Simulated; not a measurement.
H6NPSi, SMILES `N[SiH2]P`. Charge 0, multiplicity 1.

```xyz
9

N     0.696   -1.354   -0.399
Si    0.336    0.067    0.497
P    -0.611    1.559   -0.908
H    -0.036   -1.905   -0.816
H     1.483   -1.925   -0.140
H     1.633    0.610    0.981
H    -0.540   -0.145    1.687
H    -1.788    0.771   -1.053
H    -1.174    2.322    0.152
```

(1) What are the harmonic wavenumbers in cm⁻¹ at PBE0-D4/def2-TZVP (finite differences of forces, unscaled)? (Best estimate.)

(2) Is this a minimum?

(3) Give the ideal-gas thermochemistry at 298.15 K and 1 bar (rigid rotor, harmonic oscillator; point group C1, symmetry number 1).

(4) And at 400, 500, 600, 800 and 1000 K?

Results:

(1) The calculation gave: 103, 120, 219, 329, 448, 467, 619, 681, 752, 829, 868, 914, 962, 1086, 1581, 2169, 2222, 2391, 2402, 3610, 3705.

(2) Yes, all 21 modes are real.

(3) Zero-point energy 158.4 kJ/mol; H(298) − E = 177.4 kJ/mol; entropy 322.4 J/(mol·K), of which translation 163.4, rotation 104.9, vibration 54.1; G(298) − E = 81.3 kJ/mol.

(4) 
```json
{"T (K)": "400", "H − E (kJ/mol)": "188.1", "S (J/mol/K)": "353.1", "G − E (kJ/mol)": "46.9"}
{"T (K)": "500", "H − E (kJ/mol)": "200.1", "S (J/mol/K)": "379.7", "G − E (kJ/mol)": "10.2"}
{"T (K)": "600", "H − E (kJ/mol)": "213.2", "S (J/mol/K)": "403.5", "G − E (kJ/mol)": "-29.0"}
{"T (K)": "800", "H − E (kJ/mol)": "242.0", "S (J/mol/K)": "444.9", "G − E (kJ/mol)": "-113.9"}
{"T (K)": "1000", "H − E (kJ/mol)": "273.6", "S (J/mol/K)": "480.1", "G − E (kJ/mol)": "-206.5"}
```

Wall-clock times of runs on this molecule (9 atoms): PBE0-D4/def2-TZVP relaxation, 28 s; PBE0-D4/def2-TZVP vibrational analysis, 77 s. They ran on 2 threads of Arm Neoverse V2. The hosts were shared, and the program was a development build.
